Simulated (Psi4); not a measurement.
**NO+ (SMILES N#[O+]): TD-PBE/6-31G(d) (spherical functions, save jk yes, sweep point 3)**

We compute the excited states of NO+. 

Program for the calculation: Psi4 1.11.

## 1. The molecule

The species is NO+ (2 atoms), meant as a singlet with charge +1. As SMILES, `N#[O+]`. Geometry: the measured bond length.

Bond lengths: N1–O2 1.063 Å.

## 2. The vertical excitations at TD-PBE/6-31G(d) (spherical functions, save jk yes, sweep point 3)

input.dat reads:

```
memory 1600 MB

molecule m {
  1 1
  N      0.000000     0.000000     0.000000
  O      0.000000     0.000000     1.063220
  units angstrom
  symmetry c1
}

set basis 6-31G*
set puream true
set scf_type pk
set dft_radial_points 99
set dft_spherical_points 590
set save_jk true

from psi4.driver.procrouting.response.scf_response import tdscf_excitations
e, wfn = energy("pbe", return_wfn=True)
states = tdscf_excitations(wfn, states=3, tda=False)
```

Launch:

```console
psi4 -n 1 input.dat output.dat
```

output.dat:

```text
Psi4 1.11 release

   => Loading Basis Set <=

    Name: 6-31G*
    Role: ORBITAL
    Keyword: BASIS

         ---------------------------------------------------------
                                   SCF
                              RKS Reference
                        1 Threads,   1525 MiB Core
         ---------------------------------------------------------

  ==> Geometry <==

    Molecular point group: c1
    Full point group: C_inf_v

    Geometry (in Angstrom), charge = 1, multiplicity = 1:

       Center              X                  Y                   Z               Mass
    ------------   -----------------  -----------------  -----------------  -----------------
         N            0.000000000000     0.000000000000    -0.566908446262    14.003074004430
         O            0.000000000000     0.000000000000     0.496311553738    15.994914619570

  Running in c1 symmetry.

  Rotational constants: A = ************  B =      1.99727  C =      1.99727 [cm^-1]
  Rotational constants: A = ************  B =  59876.68531  C =  59876.68531 [MHz]
  Nuclear repulsion =   27.871864522413048

  Charge       = 1
  Multiplicity = 1
  Electrons    = 14
  Nalpha       = 7
  Nbeta        = 7

  ==> Algorithm <==

  SCF Algorithm Type is PK.
  DIIS enabled.
  MOM disabled.
  Fractional occupation disabled.
  Guess Type is SAD.
  Energy threshold   = 1.00e-06
  Density threshold  = 1.00e-06
  Integral threshold = 1.00e-12

  ==> Primary Basis <==

  Basis Set: 6-31G*
    Blend: 6-31G*
    Number of shells: 12
    Number of basis functions: 28
    Number of Cartesian functions: 30
    Spherical Harmonics?: true
    Max angular momentum: 2

  ==> DFT Potential <==

   => LibXC <=

    Version 7.1.2

   => Composite Functional: PBE <=

    PBE GGA Exchange-Correlation Functional

    Deriv               =              1
    GGA                 =           TRUE
    Meta                =          FALSE

    Exchange Hybrid     =          FALSE
    MP2 Hybrid          =          FALSE

   => Exchange Functionals <=

    1.0000     XC_GGA_X_PBE

   => Correlation Functionals <=

    1.0000     XC_GGA_C_PBE

   => LibXC Density Thresholds  <==

    XC_GGA_C_PBE:  1.00E-12
    XC_GGA_X_PBE:  1.00E-15

   => Molecular Quadrature <=

    Radial Scheme          =       TREUTLER
    Pruning Scheme         =           NONE
    Nuclear Scheme         =       TREUTLER

    Blocking Scheme        =         OCTREE
    BS radius alpha        =              1
    Pruning alpha          =              1
    Radial Points          =             99
    Spherical Points       =            590
    Total Points           =         108374
    Total Blocks           =            893
    Max Points             =            256
    Max Functions          =             28
    Weights Tolerance      =       1.00E-15

  ==> Integral Setup <==

  Using in-core PK algorithm.
   Calculation information:
      Number of atoms:                   2
      Number of AO shells:              12
      Number of primitives:             30
      Number of atomic orbitals:        30
      Number of basis functions:        28

      Integral cutoff                 1.00e-12
      Number of threads:                 1

  Performing in-core PK
  Using 165242 doubles for integral storage.
  We computed 3081 shell quartets total.
  Whereas there are 3081 unique shell quartets.

  ==> DiskJK: Disk-Based J/K Matrices <==

    J tasked:                  Yes
    K tasked:                   No
    wK tasked:                  No
    Memory [MiB]:             1057
    Schwarz Cutoff:          1E-12

  Cached 100.0% of DFT collocation blocks in 0.085 [GiB].

  Minimum eigenvalue in the overlap matrix is 8.3692612455E-03.
  Reciprocal condition number of the overlap matrix is 2.5978784548E-03.
    Using symmetric orthogonalization.

  ==> Pre-Iterations <==

  SCF Guess: Superposition of Atomic Densities via on-the-fly atomic UHF (no occupation information).

   -------------------------
    Irrep   Nso     Nmo
   -------------------------
     A         28      28
   -------------------------
    Total      28      28
   -------------------------

  ==> Iterations <==

                        Total Energy        Delta E     RMS |[F,P]|

   @RKS iter SAD:  -129.65284073011955   -1.29653e+02   0.00000e+00
   @RKS iter   1:  -129.40192903548976    2.50912e-01   3.04202e-03 DIIS/ADIIS
   @RKS iter   2:  -129.40501773819676   -3.08870e-03   1.23682e-03 DIIS/ADIIS
   @RKS iter   3:  -129.40550055238452   -4.82814e-04   3.59020e-04 DIIS/ADIIS
   @RKS iter   4:  -129.40540063332085    9.99191e-05   7.20885e-04 DIIS/ADIIS
   @RKS iter   5:  -129.40554101452960   -1.40381e-04   2.06843e-05 DIIS
   @RKS iter   6:  -129.40554116468556   -1.50156e-07   3.64917e-06 DIIS
   @RKS iter   7:  -129.40554116853525   -3.84969e-09   1.69403e-07 DIIS
  Energy and wave function converged.

  ==> Post-Iterations <==

   Electrons on quadrature grid:
      Ntotal   =   14.0000000178 ; deviation = 1.775e-08

    Orbital Energies [Eh]
    ---------------------

    Doubly Occupied:

       1A    -19.408730     2A    -14.637488     3A     -1.688779
       4A     -1.022613     5A     -0.936962     6A     -0.936962
       7A     -0.850979

    Virtual:

       8A     -0.537015     9A     -0.537015    10A     -0.015432
      11A      0.223113    12A      0.223113    13A      0.274215
      14A      0.325263    15A      0.418809    16A      0.480612
      17A      0.480612    18A      0.949557    19A      0.949557
      20A      1.077636    21A      1.077636    22A      1.088833
      23A      1.475707    24A      1.475707    25A      2.056830
      26A      2.160938    27A      2.160938    28A      2.451068

    Final Occupation by Irrep:
              A
    DOCC [     7 ]
    NA   [     7 ]
    NB   [     7 ]

  @RKS Final Energy:  -129.40554116853525

   => Energetics <=

    Nuclear Repulsion Energy =             27.8718645224130483
    One-Electron Energy =                -224.9631721584774482
    Two-Electron Energy =                  82.5386439697387004
    DFT Exchange-Correlation Energy =     -14.8528775022095481
    Empirical Dispersion Energy =           0.0000000000000000
    VV10 Nonlocal Energy =                  0.0000000000000000
    Total Energy =                       -129.4055411685352510

Computation Completed

Properties will be evaluated at   0.000000,   0.000000,   0.000000 [a0]

Properties computed using the SCF density matrix

 Multipole Moments:

 ------------------------------------------------------------------------------------
     Multipole            Electronic (a.u.)      Nuclear  (a.u.)        Total (a.u.)
 ------------------------------------------------------------------------------------

 L = 1.  Multiply by 2.5417464519 to convert [e a0] to [Debye]
 Dipole X            :          0.0000000            0.0000000            0.0000000
 Dipole Y            :         -0.0000000            0.0000000           -0.0000000
 Dipole Z            :         -0.1399259            0.0040314           -0.1358946
 Magnitude           :                                                    0.1358946

 ------------------------------------------------------------------------------------

	total time  =          2 seconds =       0.03 minutes

******************************************************************************************
**********                               WARNING                                **********
**********       The names of excited state variables changed between 1.5       **********
**********     and 1.6. For a quick solution, remove the symmetry specifier     **********
**********   from the variable name. For full details, see 'Notes on Psivars'   **********
**********                        in the documentation.                         **********
******************************************************************************************

         ---------------------------------------------------------
                         TDSCF excitation energies
         ---------------------------------------------------------

  ==> Options <==

     Residual threshold  : 1.0000e-04
     Initial guess       : denominators
     Reference           : RHF
     Solver type         : RPA (Hamiltonian)

  ==> Requested Excitations <==

      3 singlet states with A symmetry

  ==> Seeking the lowest 3 singlet states with A symmetry

                        Generalized Hamiltonian Solver

  ==> Options <==

    Max number of iterations        = 60
    Eigenvector tolerance           = 1.0000e-04
    Max number of expansion vectors = 600

  => Iterations <=
                              Max[D[value]]     Max[|R|]   # vectors
  HamiltonianSolver iter   1:   3.99947e-01  1.88598e-01     12
  HamiltonianSolver iter   2:   7.18075e-03  3.24462e-02     14
  HamiltonianSolver iter   3:   1.04403e-04  4.88300e-03     18
  HamiltonianSolver iter   4:   9.18611e-07  6.27969e-04     22
  HamiltonianSolver iter   5:   1.47141e-08  1.30601e-04     26
  HamiltonianSolver iter   6:   6.44308e-10  8.25507e-06     30      Converged

******************************************************************************************
**********                               WARNING                                **********
**********  Length-gauge rotatory strengths are **NOT** gauge-origin invariant  **********
******************************************************************************************

                                    Excitation Energy         Total Energy        Oscillator Strength             Rotatory Strength
     #   Sym: GS->ES (Trans)        au              eV              au          au (length)    au (velocity)    au (length)    au (velocity)
    ---- -------------------- --------------- --------------- --------------- --------------- --------------- --------------- ---------------
     1        A->A (1 A)       0.36028         9.80367        -129.04526       0.0143          0.0160          0.0000         -0.0000
     2        A->A (1 A)       0.36028         9.80367        -129.04526       0.0143          0.0160          0.0000         -0.0000
     3        A->A (1 A)       0.39995         10.88312       -129.00559       0.0000          0.0000         -0.0000         -0.0000

Contributing excitations and de-excitations
Only contributions with abs(coeff) > 1.00e-01 will be printed:

Excited State    1 (1 A):   0.36028 au   126.47 nm f = 0.0143
  Sums of squares: Xssq =  1.006199e+00; Yssq =  6.199068e-03; Xssq - Yssq =  1.000000e+00
      4a  ->   8a     0.120575 ( 1.454%)
      7a  ->   8a    -0.994092 (98.822%)

Excited State    2 (1 A):   0.36028 au   126.47 nm f = 0.0143
  Sums of squares: Xssq =  1.006199e+00; Yssq =  6.199068e-03; Xssq - Yssq =  1.000000e+00
      4a  ->   9a    -0.120575 ( 1.454%)
      7a  ->   9a     0.994092 (98.822%)

Excited State    3 (1 A):   0.39995 au   113.92 nm f = 0.0000
  Sums of squares: Xssq =  1.000000e+00; Yssq =  5.844911e-29; Xssq - Yssq =  1.000000e+00
      5a  ->   9a     0.700963 (49.135%)
      6a  ->   8a    -0.700963 (49.135%)

******************************************************************************************
**********                               WARNING                                **********
**********       The names of excited state variables changed between 1.5       **********
**********     and 1.6. For a quick solution, remove the symmetry specifier     **********
**********   from the variable name. For full details, see 'Notes on Psivars'   **********
**********                        in the documentation.                         **********
******************************************************************************************

    Psi4 run time: 0:00:05.65
```

Run time: 6.9 s. Hardware: 1 thread of Intel Xeon Platinum 8259CL at 2.50GHz (Skylake/Cascade Lake), shared host; peak memory 0.3 GiB.

The roots found:

```
excited state  energy (eV)  strength  label
            1        9.804    0.0143    A 1
            2        9.804    0.0143    A 1
            3       10.883    0.0000    A 1
```

## 3. Outcome

Level: TD-PBE/6-31G* (spherical functions, save jk yes, sweep point 3).

```
                              quantity          value
     ground-state or mean-field energy  -129.40554 Eh
  HOMO energy (PBE Kohn–Sham orbitals)      -23.16 eV
  LUMO energy (PBE Kohn–Sham orbitals)      -14.61 eV
HOMO–LUMO gap (PBE Kohn–Sham orbitals)        8.54 eV
              lowest excitation energy        9.80 eV
```

The brightest of the 3 transitions from the ground state lies at 9.80 eV (126 nm, f = 0.029, degenerate roots summed). 
